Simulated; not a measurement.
We consider fcc Ag, described by PBE (PAW).

A relaxed, unreconstructed slab of the (211) face has 24 atoms, two equal faces of 21.064 Å² each and an energy of -182171.0890 eV. A bulk cell of 6 atoms with the same orientation and in-plane k mesh has -45543.3340 eV. Energies are extrapolated to zero smearing.

Settings: plane-wave cutoff 500 eV, 8×18×1 k mesh (along the axes of the cell as run), Fermi–Dirac smearing 0.1 eV, scalar-relativistic PAW data made under PBE.

Worked out: γ = (E_slab − N E_bulk per atom)/2A = [-182171.0890 − 24 × (-45543.3340/6)]/(2 × 21.064) = 0.0533 eV/Å². With 16.022 J/m² per eV/Å² this is 0.85 J/m², or 1.12 eV per surface cell and face.
